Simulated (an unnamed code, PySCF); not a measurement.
Molecule: borane, BH$_{3}$, net charge 0, singlet state. 
Structure (B3LYP-D3(BJ)/def2-TZVP (unnamed code) minimum search):
SMILES: B
```xyz
4

B      0.0000     0.0000     0.0000
H     -1.1494    -0.1057    -0.2868
H      0.4289    -0.5640     0.9553
H      0.7205     0.6696    -0.6685
```
Charge 0, spin multiplicity 1.

Property: atomisation energy (electronic, to ground-state atoms), in kcal/mol. Correlated levels leave the core frozen unless marked. Open shells are spin-unrestricted. No spin-orbit coupling. No relativistic terms. The coupled-cluster limit lacks core correlation, which all-electron functionals hold. CBS marks a two-point X^-3 extrapolation of the correlation energy; Hartree-Fock from the larger set (for Q and 5 zeta extrapolated as (X+1)exp(-9√X)).

```
level                                program  atomisation energy (kcal/mol)
----------------------------  --------------  -----------------------------
BP86-D4/def2-TZVPD             PySCF + dftd4                            [?]
TPSS-D3(BJ)/def2-TZVPD         PySCF + dftd3                          288.6
TPSS-D4/def2-TZVPD             PySCF + dftd4                          288.5
r2SCAN/def2-TZVPD                    unnamed                          281.8
r2SCAN-D4/def2-TZVPD         unnamed + dftd4                          281.9
M06-2X/def2-TZVPD                      PySCF                          282.9
MN15/def2-TZVPD                        PySCF                          281.6
HSE06/def2-TZVPD                     unnamed                          279.0
CAM-B3LYP/def2-TZVPD                 unnamed                          285.2
B2PLYP-D3(BJ)/def2-TZVPD     unnamed + dftd3                          281.0
SCS-MP2/cc-pVDZ                      unnamed                          265.8
CCSD(T)/CBS(cc-pVQZ,cc-pV5Z)         unnamed                            [?]
```

Q: What belongs in the gaps?

A: 
- BP86-D4/def2-TZVPD, atomisation energy (kcal/mol): 286.5
- CCSD(T)/CBS(cc-pVQZ,cc-pV5Z), atomisation energy (kcal/mol): 280.1
